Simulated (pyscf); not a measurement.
Structures and frequencies: ωB97X-D3(BJ)/def2-SVP in PySCF.

Problem. For `[CH2][CH]([CH3])[OH]` [doublet] → `[CH3][CH]([CH3])[O]` [doublet], a hydrogen shift (doublet surface; H–O broken, C–H formed), PBE/def2-TZVP gives ΔE‡ = 25.0 kcal/mol and ΔE = +0.4 kcal/mol (zero: the reactant's lowest minimum found). In which direction and how far do B3LYP-D3(BJ)/def2-TZVP, PBE0-D3(BJ)/def2-TZVP, ωB97M-D3(BJ)/def2-TZVP move these?

Solution. B3LYP-D3(BJ): ΔE‡ = 30.4 kcal/mol, ΔE = 0.0 kcal/mol; PBE0-D3(BJ): ΔE‡ = 29.8 kcal/mol, ΔE = +0.7 kcal/mol; ωB97M-D3(BJ): ΔE‡ = 31.8 kcal/mol, ΔE = +0.6 kcal/mol. PBE's barrier lies under all of them, by 4.9 to 6.9 kcal/mol. Its reaction energy lies within 0.5 kcal/mol of all three. Low barriers are usual for a GGA, whose delocalisation error favours stretched bonds. H₃C–CH(CH₃)–O• lies 5.1 kcal/mol over its isomer H₃C–CH₂–CH•–OH (electronic energy, ωB97M-D3(BJ)/def2-TZVP). One saddle was located; it need not be the lowest between these sides.
